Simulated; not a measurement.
Input for the program: R-B3LYP/def2-TZVPPD on PH3 (SMILES P) with ghost functions. Files ending in .json are basis or fitting sets from the Basis Set Exchange.

Input:
```yaml
crystal:
  periodic: [false, false, false]
  atoms:
    - {symbol: P, position_ang: [0.05438151, 0.42994141, 2.53200979]}
    - {symbol: H, position_ang: [-1.12564065, 0.88774604, 3.14510954]}
    - {symbol: H, position_ang: [0.44533567, -0.54726873, 3.46481806]}
    - {symbol: H, position_ang: [0.93043269, 1.46935376, 2.89266546]}
basis:
  gaussian:
    orbitals: def2-TZVPPD.json
    ghost_atoms:
      - {symbol: B, position_ang: [-0.03034645, -0.07736415, 0.67210629]}
      - {symbol: H, position_ang: [1.09672666, -0.42107271, 0.41765973]}
      - {symbol: H, position_ang: [-0.84163681, -0.96881032, 0.65523669]}
      - {symbol: H, position_ang: [-0.38372522, 0.93204156, 0.11588585]}
hamiltonian:
  xc: {name: B3LYP}
scf: {lower_state_search: off}
```

Program output:

```
WARN dft: RAYON_NUM_THREADS=2 ignored (pool sized by the plan → 2); use --threads N
Functional definition: B3LYP
these checks for a lower state are left out or cut short: stability, starts, cluster_reference, orbital_swaps, neighbouring_geometries, increment
integrals: 0.07 GiB planned
809 factors; their error is unknown
mean field: 0.74 GiB planned
mean field evaluation 1: about -9337.7423 eV, gradient 1.3e1 eV
mean field evaluation 2: about -9337.9805 eV, gradient 1.1e1 eV
mean field evaluation 4: about -9338.2660 eV, gradient 3.0e-1 eV
mean field evaluation 8: about -9338.2748 eV, gradient 3.8e-3 eV
mean field -9338.27482614 eV, -343.1752701507 hartree, gradient 7.2e-6 eV, S^2 0.000000; 0 other end points of the search recorded, 0 dependent functions left out
reference -9338.27506941 eV, -343.1752790907 hartree; 9, 9 occupied and 178, 178 virtual orbitals, 809 factors
Total energy: -9338.27506941 eV, -343.1752790907 hartree
Checks for a lower state left out: stability, starts, cluster_reference, orbital_swaps, neighbouring_geometries, increment
```

The calculation finished and met its thresholds.

Cost: around 2.4 core-seconds (rough).
